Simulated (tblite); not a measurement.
# GFN2-xTB run of C2H3ClFN (SMILES N/C=C(\F)Cl)

We compute the response to a field of C2H3ClFN. 

Program for the calculation: tblite 0.8.0.

30 further runs of the same task are left out: 30 set aside as unsound or not needed.

## 1. The molecule

The species is C2H3ClFN (8 atoms), meant as a singlet with charge 0. SMILES: `N/C=C(\F)Cl`. Geometry: relaxed at GFN2-xTB. This is one conformer, not always the lowest.

Bond lengths: N1–C2 1.378 Å, C2–C3 1.332 Å, C3–F4 1.354 Å, C3–Cl5 1.718 Å, N1–H6 1.007 Å, N1–H7 1.009 Å, C2–H8 1.078 Å. Angles: N1–C2–C3 124.4°, C2–C3–F4 121.6°, C2–C3–Cl5 125.0°, F4–C3–Cl5 113.4°, N1–C2–H8 116.6°, C3–C2–H8 118.8°, C2–N1–H6 115.8°, C2–N1–H7 114.8°, H6–N1–H7 114.1°.

## 2. The polarisability at GFN2-xTB

The input, input.xyz:

```xyz
8

N      0.012160     0.931110     0.944670
C     -0.479130     0.078220    -0.020400
C      0.279200    -0.655190    -0.833940
F      1.627100    -0.687780    -0.709080
Cl    -0.308690    -1.608880    -2.136090
H     -0.573540     1.063070     1.753090
H      0.990550     0.808530     1.160810
H     -1.547650     0.070920    -0.159060
```

The input, job.py:

```python
# GFN2-xTB finite-field polarizability
import json
import numpy as np
from tblite.interface import Calculator
from tblite.library import ffi
from tblite.interface import symbols_to_numbers

symbols = list(map(str, np.loadtxt("input.xyz", skiprows=2, usecols=0, dtype=str, ndmin=1)))
numbers = np.array(symbols_to_numbers(symbols))
positions = np.loadtxt("input.xyz", skiprows=2, usecols=(1, 2, 3), ndmin=2) / 0.529177210903

def dipole(field):
    xtb = Calculator("GFN2-xTB", numbers, positions, charge=0, uhf=0)
    xtb.set("verbosity", 0)
    xtb.set("accuracy", 0.01)
    xtb.add("electric-field", ffi.new("double[3]", list(field)))
    return xtb.singlepoint()

F = 0.001  # field step, atomic units
result = dipole([0.0, 0.0, 0.0])
alpha = np.array([(dipole(F * v).get('dipole') - dipole(-F * v).get('dipole')) / (2 * F) for v in np.eye(3)])
print(f"E = {result.get('energy'):.8f} Eh")
print("polarizability tensor (bohr^3)")
for row in alpha:
    print("".join(f"{v:12.4f}" for v in row))
w = np.linalg.eigvalsh((alpha + alpha.T) / 2)
print("principal values", np.round(w, 3), " isotropic %.3f" % w.mean())
out = {k: np.asarray(result.get(k)).tolist() for k in ("energy", "gradient", "charges", "dipole", "orbital-energies", "orbital-occupations")}
out.update(symbols=symbols, positions=(positions * 0.529177210903).tolist(), alpha=alpha.tolist())
json.dump(out, open("results.json", "w"))
```

The run is started by

```console
$ python job.py
```

Log:

```text
E = -17.98057114 Eh
polarizability tensor (bohr^3)
     45.8373      0.6156      2.1045
      0.6157     49.3201     24.9330
      2.1045     24.9330     62.3749
principal values [30.034 45.762 81.737]  isotropic 52.511
```

Run time: 0.41 s. Hardware: 1 thread of Intel Xeon at 2.50GHz (Skylake/Cascade Lake), shared host.

## 3. Summary of results

At GFN2-xTB:

| quantity | value |
| --- | --- |
| total energy | -17.98057 Eh |
| dipole moment | 3.38 D |
| HOMO energy | -10.21 eV |
| LUMO energy | -5.87 eV |
| HOMO–LUMO gap | 4.34 eV |
| largest force on an atom | 0.019 eV/Å |
| mean static polarisability | 52.5 bohr³ |
